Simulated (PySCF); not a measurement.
Consider `CC(C)S` (C3H8S). Numbering: `[CH3:1][CH:2]([CH3:3])[SH:4]`

These are calculated values, ωB97X-D3(BJ)/ma-def2-TZVP in PySCF (grid level 2) at geometries from PBE0-D3(BJ)/ma-def2-SVP. The prefix ma- adds one diffuse s and one diffuse p function on all atoms but H. ωB97X-D3(BJ) is ωB97X-V with D3(BJ) in place of VV10. Zero-point and thermal terms (298.15 K, 1 bar) come from unscaled PBE0-D3(BJ)/ma-def2-SVP harmonic frequencies, with soft modes damped to free rotors in the entropy.

(1) Rank these of its positions by gas-phase deprotonation enthalpy, most acidic first.
A. C2 (methine carbon)
B. S4 (thiol sulfur)

(2) For S4 (thiol sulfur), what are ΔE (electronic) and ΔG(298 K) of the loss of the proton?

(3) Of those listed, which site of deprotonation is favoured in DMF (IEF-PCM), and by how much?

Results:

(1) B (1496 kJ/mol), A (1656 kJ/mol).

(2) ΔE = 1518 and ΔG = 1467 kJ/mol, beside ΔH = 1496 kJ/mol. The product is `CC(C)[S-]`.

(3) S4 (thiol sulfur), by 194 kJ/mol over C2 (methine carbon); the gas phase favours the same one.

Caveats: C1 is not listed: the run failed or kept an imaginary mode, or the ion rearranged or equalled another.

Cost: the PySCF run behind this (12 atoms in its input) took 17 min on one thread of Arm Neoverse V1, with a peak memory of 0.71 GiB. The host was shared with other jobs, which can slow a run.
